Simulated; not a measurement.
Input:

Input:
```yaml
crystal:
  periodic: [false, false, false]
  atoms:
    - {symbol: O, position_ang: [-1.05297413, -0.43952894, -0.11430900]}
    - {symbol: C, position_ang: [-0.11857439, 0.41430461, -0.04480592]}
    - {symbol: O, position_ang: [1.11882114, 0.20945632, 0.13919073]}
    - {symbol: H, position_ang: [-0.82585003, -1.38653763, -0.01792145]}
    - {symbol: H, position_ang: [-0.41632733, 1.45466772, -0.15731837]}
    - {symbol: H, position_ang: [1.42684761, -0.71337678, 0.24502150]}
basis:
  gaussian:
    orbitals: def2-TZVPD
hamiltonian:
  xc: {name: B2PLYP}
total_charge: 1
magnetization: {spin_polarized: false}
correlation: {electrons: outside_noble_gas}
```

Task: Which total energy does the run end on?

Result: -190.00405 Eh (B2PLYP/def2-TZVPD). The basis has 144 functions.

It need not be the lowest isomer of its formula.
